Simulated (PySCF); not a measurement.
CHF3, triplet, at the geometry of the source list (a higher spin typed on purpose: for a closed-shell molecule this is an excited state); PySCF with MP2/3-21G.

Starting point, a job that works:

Input for PySCF:
```python
from pyscf import gto, scf, mp

mol = gto.M(
    atom='''
F     1.09170000   -0.61180000   -0.38280000
C     0.00120000    0.00460000    0.05840000
F    -1.06050000   -0.69170000   -0.33100000
F    -0.05690000    1.20690000   -0.50290000
H     0.02450000    0.09200000    1.15840000
''',
    basis='3-21g',
    spin=2,
    verbose=5,
)

mf = scf.UHF(mol)
mf.kernel()

pt = mp.MP2(mf)
pt.kernel()
print('E(MP2) = %.10f' % pt.e_tot)
```

It converges to -334.95282 Eh.

Edit:
```diff
     spin=2,
+    max_memory=4,
 )
```

### Question
Predict the outcome of the edited job.

### Answer
max_memory was typed in GB, but PySCF reads MB. The program accepts it and gives the same energy as the correct input, -334.95282 Eh, so here the slip does no harm.

Edit:
```diff
-H     0.02450000    0.09200000    1.15840000
 ''',
```

### Question
What happens when this is run?

### Answer
The line of atom 5 (H) was lost. The program stops before any SCF cycle: `RuntimeError: Electron number 33 and spin 2 are not consistent`.

Edit:
```diff
     basis='3-21g',
-    spin=2,
+    spin=4,
 )
```

### Question
Predict the outcome of the edited job.

### Answer
The spin was typed as 4, another state of the same parity. The run ends without an error, but with the wrong result: -334.41992 Eh against -334.95282 Eh for the correct input (334.4 kcal/mol). Signs: electrons (alpha, beta) 19, 15 in place of 18, 16; <S^2> 6.03 in place of 2.01; MP2 correlation energy -0.4831 Eh in place of -0.4503 Eh.

Edit:
```diff
-F    -1.06050000   -0.69170000   -0.33100000
+F    -1.06050000   -0.69170000
```

### Question
What does the program do after this edit?

### Answer
The z coordinate of atom 3 was lost. The program stops before any SCF cycle: `ValueError: Coordinates error in F    -1.06050000   -0.69170000`.

Edit:
```diff
 mf = scf.UHF(mol)
-mf.kernel()
```

### Question
What does the program do after this edit?

### Answer
The SCF wasn't run ahead of the correlated step. The program accepts it and gives the same energy as the correct input, -334.95282 Eh, so here the slip does no harm.
